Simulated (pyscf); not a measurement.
One four-centre exchange on the singlet surface with elements of a group swapped. ωB97M-D3(BJ)/def2-TZVP, eV, from the separated reactants. Optimised with ωB97X-D3(BJ)/def2-SVP in PySCF.

```csv
step,barrier,reaction energy,imaginary mode (i cm⁻¹)
NH₃ + H₂N–Ga(NH₂)–OH → H₂N–Ga(NH₂)–NH₂ + H₂O,?,?,1032
NH₃ + H₂N–Al(NH₂)–OH -> H₂N–Al(NH₂)–NH₂ + H₂O,0.00,+0.57,772
```

Question: Fill in the missing entries.

Answer: 
- NH₃ + H₂N–Ga(NH₂)–OH → H₂N–Ga(NH₂)–NH₂ + H₂O, barrier: 0.06
- NH₃ + H₂N–Ga(NH₂)–OH → H₂N–Ga(NH₂)–NH₂ + H₂O, reaction energy: +0.31

Row 1: On the reactant side the descent ends in an adduct with a Ga–N contact, 0.94 eV under the separated species and 0.94 eV under the saddle at ωB97X-D3(BJ)/def2-TZVP. On the product side the descent ends in an adduct with a Ga–O contact, 0.56 eV under the separated species and 0.27 eV under the saddle at ωB97X-D3(BJ)/def2-TZVP. Row 2: On the reactant side the descent ends in an adduct with a Al–N contact, 1.13 eV under the separated species and 1.09 eV under the saddle at ωB97X-D3(BJ)/def2-TZVP. On the product side the descent ends in an adduct with a Al–O contact, 0.70 eV under the separated species and 0.10 eV under the saddle at ωB97X-D3(BJ)/def2-TZVP. Each row is the saddle that its search found. Elements up to Kr have no core potential and no relativistic terms here.
